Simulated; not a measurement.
## SrZrN2 (R-3m, No. 166; cell taken from a computed entry)

Computed with r²SCAN (PAW).

Settings: plane-wave cutoff 560 eV, 12×12×12 k mesh, Fermi–Dirac smearing 0.01 eV, scalar-relativistic PAW data made under PBE.

Cell (relaxed with PBEsol):

```cif
data_N6Sr3Zr3
_chemical_formula_sum 'Sr3 Zr3 N6'
_space_group_name_H-M_alt 'R-3m :H'
_space_group_IT_number 166
_space_group_name_Hall '-R 3 2"'
_cell_length_a 3.34664
_cell_length_b 3.34664
_cell_length_c 17.61181
_cell_angle_alpha 90.000
_cell_angle_beta 90.000
_cell_angle_gamma 120.000
loop_
_atom_site_label
_atom_site_type_symbol
_atom_site_symmetry_multiplicity
_atom_site_Wyckoff_symbol
_atom_site_fract_x
_atom_site_fract_y
_atom_site_fract_z
_atom_site_occupancy
Sr1 Sr 3 a 0.00000 0.00000 0.00000 1
Zr1 Zr 3 b 0.00000 0.00000 0.50000 1
N1 N 6 c 0.00000 0.00000 0.23367 1
```
(The calculation used a cell of 4 atoms; values per cell refer to that cell.)

```yaml
band_gap: 0.60 eV
smallest_direct_gap_on_the_k_points_sampled: 1.08 eV
"Γ–Γ gap": 2.87 eV
```

Note: cell and atoms aren't relaxed at this level (largest force component 0.04 eV/Å, pressure 4.0 GPa).

Spin–orbit coupling is not included.

Computed values are for the static lattice.

It cost roughly 50 core-seconds of CPU time.
